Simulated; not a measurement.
Born–Oppenheimer molecular dynamics of C₂H₄N (7 atoms, charge 1, multiplicity 1). It starts from a relaxed structure.

The calculation used RKS B3LYP-D4/def2-SVP.

```yaml
ensemble: NVE (velocity Verlet)
time_step: 0.5 fs
steps_asked: 150
starting_velocities_drawn_for: 100 K
seed: 645002
```

Frames 5 fs apart, positions in Å, forces in eV/Å.

Velocities at 5.0 fs (Å/ps):

```
C -0.30 1.90 -2.26
C 1.07 -0.91 -0.16
N 0.85 -0.98 2.27
H -7.84 -3.25 -3.48
H -1.75 -4.27 3.58
H -3.81 6.20 10.36
H -7.68 3.23 -13.20
```

```xyz
7
Properties=species:S:1:pos:R:3:forces:R:3 time_fs=5.0 energy_less_start_eV=0.026 T=60
C -0.558 0.640 -0.418 0.07 -0.26 0.00
C 0.301 -0.343 0.221 0.47 -0.13 0.03
N 0.985 -1.117 0.739 -0.64 0.62 -0.57
H -0.141 1.662 -0.323 0.01 -0.20 0.20
H -1.541 0.564 0.081 -0.04 0.17 -0.07
H -0.676 0.423 -1.502 0.09 -0.17 0.29
H 1.589 -1.835 1.131 0.04 -0.02 0.11
7
Properties=species:S:1:pos:R:3:forces:R:3 time_fs=10.0 energy_less_start_eV=0.038 T=41
C -0.561 0.644 -0.423 0.10 -0.68 0.73
C 0.310 -0.347 0.219 -0.44 0.87 -0.54
N 0.981 -1.115 0.744 0.39 -0.61 0.03
H -0.161 1.659 -0.312 0.20 0.11 0.15
H -1.540 0.565 0.084 -0.03 0.12 -0.05
H -0.690 0.419 -1.485 0.08 -0.22 -0.29
H 1.591 -1.863 1.103 -0.29 0.41 -0.03
7
Properties=species:S:1:pos:R:3:forces:R:3 time_fs=15.0 energy_less_start_eV=0.032 T=52
C -0.561 0.636 -0.416 0.20 -0.12 -0.14
C 0.313 -0.339 0.210 0.07 -0.17 0.32
N 0.979 -1.115 0.745 -0.78 0.89 -0.86
H -0.145 1.659 -0.272 -0.03 -0.32 -0.19
H -1.547 0.590 0.077 -0.02 -0.07 0.03
H -0.683 0.376 -1.499 0.15 0.22 0.47
H 1.569 -1.849 1.095 0.40 -0.43 0.37
7
Properties=species:S:1:pos:R:3:forces:R:3 time_fs=20.0 energy_less_start_eV=0.034 T=49
C -0.558 0.624 -0.408 -0.11 -0.02 0.49
C 0.316 -0.331 0.205 -0.24 -0.21 0.37
N 0.970 -1.109 0.737 0.69 -0.76 0.17
H -0.123 1.617 -0.266 0.12 0.40 -0.14
H -1.554 0.601 0.074 0.12 -0.12 0.00
H -0.648 0.368 -1.460 -0.08 0.04 -0.63
H 1.577 -1.853 1.135 -0.50 0.68 -0.26
7
Properties=species:S:1:pos:R:3:forces:R:3 time_fs=25.0 energy_less_start_eV=0.043 T=34
C -0.555 0.614 -0.397 0.23 0.80 -1.13
C 0.314 -0.327 0.208 -0.34 -0.11 0.15
N 0.967 -1.108 0.727 -0.07 0.23 -0.20
H -0.090 1.625 -0.294 -0.30 -0.28 0.00
H -1.547 0.586 0.076 -0.10 -0.01 0.06
H -0.626 0.380 -1.495 -0.08 0.12 0.62
H 1.544 -1.792 1.163 0.66 -0.74 0.49
7
Properties=species:S:1:pos:R:3:forces:R:3 time_fs=30.0 energy_less_start_eV=0.045 T=32
C -0.551 0.617 -0.401 -0.51 0.35 0.20
C 0.307 -0.326 0.213 0.18 -0.43 0.20
N 0.969 -1.112 0.719 0.79 -0.77 0.72
H -0.107 1.611 -0.318 0.06 0.47 0.24
H -1.547 0.568 0.085 0.17 0.11 -0.12
H -0.627 0.406 -1.460 -0.18 -0.30 -0.72
H 1.567 -1.790 1.233 -0.51 0.57 -0.52
7
Properties=species:S:1:pos:R:3:forces:R:3 time_fs=35.0 energy_less_start_eV=0.030 T=55
C -0.553 0.629 -0.408 0.14 0.26 -0.75
C 0.302 -0.333 0.223 0.27 -0.24 0.00
N 0.978 -1.121 0.718 -0.63 0.80 -0.32
H -0.129 1.656 -0.297 -0.12 -0.40 0.00
H -1.534 0.573 0.077 -0.27 0.06 0.08
H -0.660 0.383 -1.502 0.10 0.12 0.67
H 1.552 -1.745 1.250 0.50 -0.60 0.32
7
Properties=species:S:1:pos:R:3:forces:R:3 time_fs=40.0 energy_less_start_eV=0.045 T=31
C -0.555 0.644 -0.423 -0.37 -0.75 1.27
C 0.301 -0.343 0.231 -0.37 0.64 -0.54
N 0.984 -1.124 0.718 0.42 -0.38 0.67
H -0.160 1.651 -0.273 0.29 0.25 -0.12
H -1.553 0.594 0.074 0.28 -0.02 -0.15
H -0.679 0.372 -1.465 0.07 -0.02 -0.68
H 1.579 -1.759 1.274 -0.32 0.27 -0.45
7
Properties=species:S:1:pos:R:3:forces:R:3 time_fs=45.0 energy_less_start_eV=0.038 T=42
C -0.561 0.646 -0.421 0.53 -0.45 -0.18
C 0.297 -0.344 0.231 0.39 -0.24 0.05
N 0.991 -1.127 0.724 -0.90 1.04 -0.44
H -0.141 1.666 -0.278 0.03 -0.34 -0.17
H -1.544 0.611 0.053 -0.37 -0.06 0.19
H -0.675 0.372 -1.504 0.19 0.24 0.54
H 1.585 -1.766 1.242 0.14 -0.20 0.02
7
Properties=species:S:1:pos:R:3:forces:R:3 time_fs=50.0 energy_less_start_eV=0.016 T=76
C -0.561 0.638 -0.417 -0.10 -0.34 0.71
C 0.296 -0.346 0.230 -0.25 0.34 -0.30
N 0.987 -1.118 0.725 0.01 -0.02 0.11
H -0.105 1.633 -0.314 0.04 0.14 0.15
H -1.574 0.617 0.054 0.45 0.02 -0.18
H -0.636 0.410 -1.481 -0.06 -0.22 -0.40
H 1.596 -1.791 1.194 -0.09 0.08 -0.10
7
Properties=species:S:1:pos:R:3:forces:R:3 time_fs=55.0 energy_less_start_eV=0.023 T=64
C -0.558 0.625 -0.405 0.76 0.27 -0.86
C 0.293 -0.343 0.224 -0.25 0.14 -0.09
N 0.981 -1.107 0.728 0.39 -0.48 0.18
H -0.067 1.614 -0.320 -0.17 -0.01 0.20
H -1.551 0.625 0.037 -0.46 0.01 0.24
H -0.605 0.412 -1.499 -0.12 -0.13 0.36
H 1.601 -1.815 1.131 -0.15 0.19 -0.03
7
Properties=species:S:1:pos:R:3:forces:R:3 time_fs=60.0 energy_less_start_eV=0.034 T=48
C -0.547 0.617 -0.404 -0.67 0.72 -0.09
C 0.286 -0.339 0.218 0.52 -0.78 0.65
N 0.979 -1.100 0.731 -0.37 0.33 -0.45
H -0.062 1.603 -0.283 -0.13 0.07 -0.02
H -1.572 0.634 0.049 0.51 -0.07 -0.18
H -0.603 0.381 -1.476 -0.12 -0.01 -0.19
H 1.594 -1.820 1.079 0.26 -0.26 0.27
```

Of the whole run (75 fs, mean temperature of the second half 49 K): The conserved energy stayed within 0.088 meV per atom of its start (net change 0.064 meV per atom), so the integration is sound. The temperature averaged 0.49 of the 100 K drawn at the start: a run that starts near a minimum puts about half its kinetic energy into the potential. A run of 0.075 ps of so small a system gives no equilibrium averages. Limits of this set-up: the dipole of an ion depends on the origin.

The run took 2.6 min on 1 CPU thread of a shared host.
